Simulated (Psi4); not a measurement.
# H3NO (hydroxylamine) at B3LYP/aug-cc-pVDZ (sweep point 5)

Aim: the vertical singlet–triplet gap of H3NO (hydroxylamine) at B3LYP/aug-cc-pVDZ (sweep point 5), from 2 runs. Input form: a Python script.

Program for the calculation: Psi4 1.11.

4 further runs of the same task are left out: 4 set aside as unsound or not needed.

**1. The system as given**

H3NO has 5 atoms, charge 0, and is taken as a singlet. SMILES: `NO`. The coordinates come from a GFN2-xTB relaxation. This is one conformer, not always the lowest.

Bond lengths: N1–O2 1.432 Å, N1–H3 1.020 Å, N1–H4 1.020 Å, O2–H5 0.966 Å. Angles: N1–O2–H5 105.0°, O2–N1–H3 105.6°, O2–N1–H4 105.6°, H3–N1–H4 107.4°.

**2. A single-point energy at B3LYP/aug-cc-pVDZ (sweep point 5)**

Contents of job.py:

```python
import psi4

psi4.set_memory(1600000000)
psi4.set_num_threads(1)
psi4.core.set_output_file('run.log', False)

geom = psi4.geometry("""
0 1
N     -0.178910    -0.366440    -0.312920
O      0.371730     0.674250     0.501760
H     -0.161770    -1.206140     0.265260
H     -1.156690    -0.114310    -0.454620
H      1.125640     1.012630     0.000530
units angstrom
symmetry c1
""")

options = {'basis': 'aug-cc-pVDZ', 'reference': 'rks', 'puream': True, 'scf_type': 'pk', 'dft_radial_points': 75, 'dft_spherical_points': 302}
psi4.set_options(options)

result, w = psi4.energy('b3lyp', return_wfn=True)
print(f'total energy {result:.8f} hartree = {result * 27.211386:.5f} eV')
```

The run is started by

```bash
$ python job.py
```

run.log:

```text
[...]
  Running in c1 symmetry.
[...]
  Nuclear repulsion =   39.301944041809605
[...]
  Multiplicity = 1
[...]
  Nalpha       = 9
  Nbeta        = 9
[...]
    Number of basis functions: 73
[...]
   @RKS iter   1:  -131.54719110015986   -2.87531e-01   9.17825e-03 ADIIS/DIIS
[...]
   @RKS iter   7:  -131.74448863302527   -3.21925e-07   5.64616e-07 DIIS
[...]
    Orbital Energies [Eh]
    ---------------------
    Doubly Occupied:
       1A    -19.180472     2A    -14.375676     3A     -1.066017
       4A     -0.812559     5A     -0.512226     6A     -0.510583
       7A     -0.444091     8A     -0.304586     9A     -0.266649
[...]
  @RKS Final Energy:  -131.74448863302527
   => Energetics <=
    Nuclear Repulsion Energy =             39.3019440418096053
    One-Electron Energy =                -257.5167791530145109
    Two-Electron Energy =                  99.8771489989233316
    DFT Exchange-Correlation Energy =     -13.4068025207436943
    Empirical Dispersion Energy =           0.0000000000000000
    VV10 Nonlocal Energy =                  0.0000000000000000
    Total Energy =                       -131.7444886330252700
[...]
 Multipole Moments:
 ------------------------------------------------------------------------------------
     Multipole            Electronic (a.u.)      Nuclear  (a.u.)        Total (a.u.)
 ------------------------------------------------------------------------------------
 L = 1.  Multiply by 2.5417464519 to convert [e a0] to [Debye]
 Dipole X            :          0.3561434           -0.4551173           -0.0989739
 Dipole Y            :          0.5690816           -0.7396386           -0.1705570
 Dipole Z            :          0.3634582           -0.4680293           -0.1045711
 Magnitude           :                                                    0.2232053
[...]
```

Standard output:

```text
total energy -131.74448863 hartree = -3584.95013 eV
```

Wall time 4.5 s (1 thread of Intel Xeon Platinum 8488C (Sapphire Rapids), shared host); peak memory 0.52 GiB.

**3. The triplet, same level**

Contents of calc.py:

```python
import psi4

psi4.set_memory('1600 MB')
psi4.set_num_threads(1)
psi4.core.set_output_file('psi4.out', False)

m = psi4.geometry("""
0 3
N     -0.178910    -0.366440    -0.312920
O      0.371730     0.674250     0.501760
H     -0.161770    -1.206140     0.265260
H     -1.156690    -0.114310    -0.454620
H      1.125640     1.012630     0.000530
symmetry c1
""")

options = {'basis': 'aug-cc-pVDZ', 'reference': 'uks', 'puream': True, 'scf_type': 'pk', 'dft_radial_points': 75, 'dft_spherical_points': 302, 'maxiter': 150}
psi4.set_options(options)

e_tot, wfn = psi4.energy("b3lyp", return_wfn=True)
print(f'total energy {e_tot:.8f} hartree = {e_tot * 27.211386:.5f} eV')
```

The run is started by

```bash
$ python calc.py
```

psi4.out:

```text
[...]
  Running in c1 symmetry.
[...]
  Nuclear repulsion =   39.301944041809605
[...]
  Multiplicity = 3
[...]
  Nalpha       = 10
  Nbeta        = 8
[...]
    Number of basis functions: 73
[...]
   @UKS iter   1:  -131.27977781588146   -2.01180e-02   9.92517e-03 DIIS/ADIIS
[...]
   @UKS iter  13:  -131.52710518898067   -1.41479e-08   3.77447e-07 DIIS
[...]
   @S^2 Observed:                2.005023517E+00
[...]
    Orbital Energies [Eh]
    ---------------------
    Alpha Occupied:
       1A    -19.230006     2A    -14.504249     3A     -1.143325
       4A     -0.914788     5A     -0.604477     6A     -0.589800
       7A     -0.548990     8A     -0.414364     9A     -0.363858
      10A     -0.088554
    Alpha Virtual:
      11A     -0.048850    12A     -0.002214    13A      0.005262
      14A      0.054136    15A      0.071988    16A      0.089417
      17A      0.100760    18A      0.105441    19A      0.119076
      20A      0.119718    21A      0.131803    22A      0.152422
      23A      0.235892    24A      0.274272    25A      0.275123
[...]
  @UKS Final Energy:  -131.52710518898067
   => Energetics <=
    Nuclear Repulsion Energy =             39.3019440418096053
    One-Electron Energy =                -256.0486316516527268
    Two-Electron Energy =                  98.5490095337058705
    DFT Exchange-Correlation Energy =     -13.3294271128434296
    Empirical Dispersion Energy =           0.0000000000000000
    VV10 Nonlocal Energy =                  0.0000000000000000
    Total Energy =                       -131.5271051889806699
[...]
 Multipole Moments:
 ------------------------------------------------------------------------------------
     Multipole            Electronic (a.u.)      Nuclear  (a.u.)        Total (a.u.)
 ------------------------------------------------------------------------------------
 L = 1.  Multiply by 2.5417464519 to convert [e a0] to [Debye]
 Dipole X            :          0.4347329           -0.4551173           -0.0203844
 Dipole Y            :          0.6429484           -0.7396386           -0.0966901
 Dipole Z            :          0.3638352           -0.4680293           -0.1041941
 Magnitude           :                                                    0.1435998
[...]
```

Standard output:

```text
total energy -131.52710519 hartree = -3579.03483 eV
```

Run time: 7.8 s. Hardware: 1 thread of Intel Xeon Platinum 8488C (Sapphire Rapids), shared host; peak memory 0.52 GiB.

**4. Outcome**

Level: B3LYP/aug-cc-pVDZ (sweep point 5).

```
                                        quantity          value
                           singlet: total energy  -131.74449 Eh
                          singlet: dipole moment         0.57 D
                            singlet: HOMO energy       -7.26 eV
                            singlet: LUMO energy       -0.39 eV
                          singlet: HOMO–LUMO gap        6.87 eV
                           triplet: total energy  -131.52711 Eh
                          triplet: dipole moment         0.36 D
     triplet: HOMO energy (highest over α and β)       -2.41 eV
                                   triplet: ⟨S²⟩          2.005
vertical energy of the triplet above the singlet       5.915 eV
```

What this shows: At this shape the triplet lies 5.92 eV (571 kJ/mol) above the singlet.
